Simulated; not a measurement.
# C5H9+: energies up the ladder, part 3 of 3

The task, for C5H9+: energies up the ladder. Charge +1.

Gaussian bases. The steps go on from the part before.

## (8) Single point, wB97M-V/def2-TZVPP

The input, input.yaml:

```yaml
crystal:
  periodic: [false, false, false]
  atoms:
    - { symbol: C, position_ang: [-1.16380425, 1.32561523, 0.47889828] }
    - { symbol: C, position_ang: [-0.50796997, 0.18386982, 0.11214376] }
    - { symbol: C, position_ang: [-1.20112918, -1.10956065, -0.16901362] }
    - { symbol: C, position_ang: [0.88409179, 0.32836713, 0.02069539] }
    - { symbol: C, position_ang: [1.83081235, -0.69952155, -0.34279657] }
    - { symbol: H, position_ang: [-2.24338272, 1.35334366, 0.58719199] }
    - { symbol: H, position_ang: [-0.62447199, 2.24606846, 0.67489346] }
    - { symbol: H, position_ang: [-1.00844984, -1.440713, -1.19122425] }
    - { symbol: H, position_ang: [-2.27736027, -1.01101627, -0.04284807] }
    - { symbol: H, position_ang: [-0.85119354, -1.89365306, 0.50516491] }
    - { symbol: H, position_ang: [1.29209306, 1.31203707, 0.24582567] }
    - { symbol: H, position_ang: [2.58322872, -0.77908061, 0.45782207] }
    - { symbol: H, position_ang: [1.39763107, -1.67040311, -0.56230063] }
    - { symbol: H, position_ang: [2.42880478, -0.33694314, -1.19396238] }
total_charge: 1
basis:
  gaussian: { orbitals: def2-TZVPP }
hamiltonian:
  xc: { name: wB97M-V }
```

The run is started by

```sh
> dft run input.yaml --threads 4 --pin off --max-ram 10240MiB --backend cpu --events-out ev --progress --plain --runs-dir out
```

The program printed (excerpt; [...] marks lines left out):

```text
Warning: RAYON_NUM_THREADS=4 ignored (pool sized by the plan → 4); use --threads N
[...]
Functional definition: wB97M-V
[...]
  gx(w, u) = 1 - cx + cx01*u + cx10*w
  gss(w, u) = css00 + css04*u^4 + css10*w + css20*w^2 + css43*w^4*u^3
  gos(w, u) = cos00 + cos10*w + (cos20 + cos21*u)*w^2 + (cos60 + cos61*u)*w^6
[...]
      + integral(e_c_pw_mod_opposite_spin*gos(b97_w_opposite, b97_u_opposite)) + vv10(b, c)
1431 factors; their error is unknown
384 factors; integrals over basis functions are off by at most 8.0e-6 eV
[...]
mean field -5322.28092904 eV, -195.5902165706 hartree, gradient 2.4e-5 eV, S^2 0.000000; 0 other end points of the search recorded, 0 dependent functions left out
reference -5322.28097890 eV, -195.5902184031 hartree; 19, 19 occupied and 262, 262 virtual orbitals, 1431 factors
Total energy: -5322.28097890 eV, -195.5902184031 hartree
```

It took 16 s on 4 threads of Intel Xeon at 2.50GHz (Skylake/Cascade Lake), shared host; peak memory 0.73 GiB.

## (9) Single point, B2PLYP/def2-TZVPP

input.yaml: that of step 8 with these lines changed.

```diff
@@ -21,2 +21,2 @@
 hamiltonian:
-  xc: { name: wB97M-V }
+  xc: { name: B2PLYP }
```

The run is started by

```sh
> dft run input.yaml --threads 4 --pin off --max-ram 10240MiB --backend cpu --events-out ev --progress --plain --runs-dir out
```

The program printed (excerpt; [...] marks lines left out):

```text
Warning: RAYON_NUM_THREADS=4 ignored (pool sized by the plan → 4); use --threads N
[...]
Functional definition: B2PLYP
[...]
1634 factors; integrals over basis functions are off by at most 1.1e-3 eV
[...]
mean field -5313.00493208 eV, -195.2493299697 hartree, gradient 3.6e-6 eV, S^2 0.000000; 0 other end points of the search recorded, 0 dependent functions left out
5 core orbitals not correlated: weight in the atoms' cores, before any rotation towards them, 1.000 or more for the frozen orbitals, at most 0.000 for the correlated occupied ones
reference -5313.00510189 eV, -195.2493362103 hartree; 14, 14 occupied and 262, 262 virtual orbitals, 1634 factors
second order -26.68958127 eV of doubles, -0.00000000 eV of singles
Total energy: -5320.21128883 eV, -195.5141586958 hartree
```

It took 16 s on 4 threads of Intel Xeon at 2.50GHz (Skylake/Cascade Lake), shared host; peak memory 0.81 GiB.

## (10) Single point, LDA/def2-TZVPP

input.yaml: that of step 9 with these lines changed.

```diff
@@ -21,2 +21,2 @@
 hamiltonian:
-  xc: { name: B2PLYP }
+  xc: lda
```

The run is started by

```sh
> dft run input.yaml --threads 4 --pin off --max-ram 10240MiB --backend cpu --events-out ev --progress --plain --runs-dir out
```

The program printed (excerpt; [...] marks lines left out):

```text
Warning: RAYON_NUM_THREADS=4 ignored (pool sized by the plan → 4); use --threads N
[...]
Functional definition: SPW92
[...]
1431 factors; their error is unknown
[...]
mean field -5274.50014500 eV, -193.8343051441 hartree, gradient 7.1e-5 eV, S^2 0.000000; 0 other end points of the search recorded, 0 dependent functions left out
reference -5274.50018387 eV, -193.8343065725 hartree; 19, 19 occupied and 262, 262 virtual orbitals, 1431 factors
Total energy: -5274.50018387 eV, -193.8343065725 hartree
```

Wall time 3 s (4 threads of Intel Xeon at 2.50GHz (Skylake/Cascade Lake), shared host); peak memory 0.34 GiB.

## (11) Single point, PBE0-D4/def2-SVP

input.yaml: that of step 10 with these lines changed.

```diff
@@ -19,4 +19,5 @@
 basis:
-  gaussian: { orbitals: def2-TZVPP }
+  gaussian: { orbitals: def2-SVP }
 hamiltonian:
-  xc: lda
+  xc: pbe0
+  dispersion: d4
```

The run is started by

```sh
> dft run input.yaml --threads 4 --pin off --max-ram 10240MiB --backend cpu --events-out ev --progress --plain --runs-dir out
```

The program printed (excerpt; [...] marks lines left out):

```text
Warning: RAYON_NUM_THREADS=4 ignored (pool sized by the plan → 4); use --threads N
[...]
Functional definition: PBE0
[...]
1312 factors; their error is unknown
[...]
mean field -5312.83353943 eV, -195.2430314061 hartree, gradient 2.0e-5 eV, S^2 0.000000; 0 other end points of the search recorded, 0 dependent functions left out
reference -5312.83356655 eV, -195.2430324029 hartree; 19, 19 occupied and 96, 96 virtual orbitals, 1312 factors
Total energy: -5313.02272321 eV, -195.2499837816 hartree
```

Run time: 3.9 s. Hardware: 4 threads of Intel Xeon at 2.50GHz (Skylake/Cascade Lake), shared host; peak memory 0.2 GiB.

## (12) Single point, PBE-D4/def2-SVP

input.yaml: that of step 11 with these lines changed.

```diff
@@ -21,3 +21,3 @@
 hamiltonian:
-  xc: pbe0
+  xc: pbe
   dispersion: d4
```

The run is started by

```sh
> dft run input.yaml --threads 4 --pin off --max-ram 10240MiB --backend cpu --events-out ev --progress --plain --runs-dir out
```

The program printed (excerpt; [...] marks lines left out):

```text
Warning: RAYON_NUM_THREADS=4 ignored (pool sized by the plan → 4); use --threads N
[...]
Functional definition: PBE
[...]
1312 factors; their error is unknown
[...]
mean field -5311.92454029 eV, -195.2096263038 hartree, gradient 9.6e-6 eV, S^2 0.000000; 0 other end points of the search recorded, 0 dependent functions left out
reference -5311.92457853 eV, -195.2096277092 hartree; 19, 19 occupied and 96, 96 virtual orbitals, 1312 factors
Total energy: -5312.15032781 eV, -195.2179238420 hartree
```

Wall time 1.9 s (4 threads of Intel Xeon at 2.50GHz (Skylake/Cascade Lake), shared host); peak memory 0.15 GiB.

## (13) Single point, CCSD(T)/def2-TZVPP

input.yaml: that of step 12 with these lines changed.

```diff
@@ -19,5 +19,4 @@
 basis:
-  gaussian: { orbitals: def2-SVP }
-hamiltonian:
-  xc: pbe
-  dispersion: d4
+  gaussian: { orbitals: def2-TZVPP }
+correlation:
+  method: ccsd_t
```

The run is started by

```sh
> dft run input.yaml --threads 4 --pin off --max-ram 10240MiB --backend cpu --events-out ev --progress --plain --runs-dir out
```

The program printed (excerpt; [...] marks lines left out):

```text
Warning: RAYON_NUM_THREADS=4 ignored (pool sized by the plan → 4); use --threads N
[...]
Functional definition: HF
[...]
1634 factors; integrals over basis functions are off by at most 1.1e-3 eV
[...]
mean field -5288.96670671 eV, -194.3659414814 hartree, gradient 6.6e-6 eV, S^2 0.000000; 0 other end points of the search recorded, 0 dependent functions left out; unrestricted orbitals would lower it
5 core orbitals not correlated: weight in the atoms' cores, before any rotation towards them, 1.000 or more for the frozen orbitals, at most 0.000 for the correlated occupied ones
reference -5288.96670671 eV, -194.3659414814 hartree; 14, 14 occupied and 262, 262 virtual orbitals, 1634 factors
second order -21.87672496 eV of doubles, -0.00000000 eV of singles
cycle   1  -22.55854578 eV  change   -6.8e-1 eV  update   1.1e-1
[...]
cycle  10  -23.24297672 eV  change    1.5e-5 eV  update   1.8e-5
perturbative correction -1.03471208 eV, -0.0380249675 hartree
Total energy: -5313.24439551 eV, -195.2581300886 hartree
```

Wall time 4.9 min (4 threads of Intel Xeon at 2.50GHz (Skylake/Cascade Lake), shared host); peak memory 8.5 GiB.

## (14) Single point, MP2/def2-QZVPP

input.yaml: that of step 13 with these lines changed.

```diff
@@ -19,4 +19,4 @@
 basis:
-  gaussian: { orbitals: def2-TZVPP }
+  gaussian: { orbitals: def2-QZVPP.json }
 correlation:
-  method: ccsd_t
+  method: mp2
```

The run is started by

```sh
> dft run input.yaml --threads 4 --pin off --max-ram 10240MiB --backend cpu --events-out ev --progress --plain --runs-dir out
```

The program printed (excerpt; [...] marks lines left out):

```text
Warning: RAYON_NUM_THREADS=4 ignored (pool sized by the plan → 4); use --threads N
[...]
Functional definition: HF
[...]
3282 factors; integrals over basis functions are off by at most 7.7e-4 eV
[...]
mean field -5289.21270528 eV, -194.3749817618 hartree, gradient 5.0e-6 eV, S^2 0.000000; 0 other end points of the search recorded, 0 dependent functions left out; unrestricted orbitals would lower it
[...]
5 core orbitals not correlated: weight in the atoms' cores, before any rotation towards them, 1.000 or more for the frozen orbitals, at most 0.000 for the correlated occupied ones
reference -5289.21270528 eV, -194.3749817618 hartree; 14, 14 occupied and 536, 536 virtual orbitals, 3282 factors
second order -23.25557194 eV of doubles, -0.00000000 eV of singles
Total energy: -5312.46827722 eV, -195.2296082674 hartree
```

Run time: 75 s. Hardware: 4 threads of Intel Xeon at 2.50GHz (Skylake/Cascade Lake), shared host; peak memory 4.4 GiB.

## (15) Extrapolation to the basis-set limit

CCSD(T)/CBS estimate, frozen core: MP2 correlation extrapolated, CCSD(T) less MP2 from the smaller set, from def2-TZVPP and def2-QZVPP: mean field -5289.2466 eV, total -5315.9245 eV. The exponents are 7.88 (mean field) and 2.97 (correlation).

## (16) Geometries side by side

| level | C1–C2 (Å) | C2–C3 (Å) | C2–C4 (Å) | rotational constants (MHz) | highest frequency (cm⁻¹) | CPU time |
| --- | --- | --- | --- | --- | --- | --- |
| PBE0-D4/def2-TZVPP | 1.3668 | 1.4941 | 1.4025 | 8101.8, 3973.7, 2754.7 | 3261 | 9.2 min |

Constants are for the commonest isotopes at the equilibrium geometry; times are CPU times of the relaxations.

## (17) Total energies

| level | energy (eV) | CPU time |
| --- | --- | --- |
| PBE-D4/def2-TZVPP | -5318.0383 | 15 s |
| r2SCAN-D4/def2-TZVPP | -5321.9924 | 22 s |
| B3LYP-D4/def2-TZVPP | -5326.0242 | 23 s |
| wB97M-V/def2-TZVPP | -5322.2810 | 53 s |
| B2PLYP/def2-TZVPP | -5320.2113 | 51 s |
| LDA/def2-TZVPP | -5274.5002 | 9 s |
| PBE0-D4/def2-SVP | -5313.0227 | 8.9 s |
| PBE-D4/def2-SVP | -5312.1503 | 6.3 s |
| CCSD(T)/def2-TZVPP | -5313.2444 | 19 min |
| MP2/def2-QZVPP | -5312.4683 | 4.4 min |
| CCSD(T)/CBS | -5315.9245 | - |

## (18) Summary of results

This closing draws on all 3 parts.

```
                         quantity            value
      C1–C2 at PBE0-D4/def2-TZVPP          1.367 Å
      C2–C3 at PBE0-D4/def2-TZVPP          1.494 Å
      C2–C4 at PBE0-D4/def2-TZVPP          1.403 Å
frequencies at PBE0-D4/def2-TZVPP  92 to 3261 cm⁻¹
            energy at CCSD(T)/CBS     -5315.924 eV
```

What this shows: No mode is imaginary, so the geometry is a minimum. These totals serve in differences with atoms or fragments at the same level; alone they don't rank the methods.
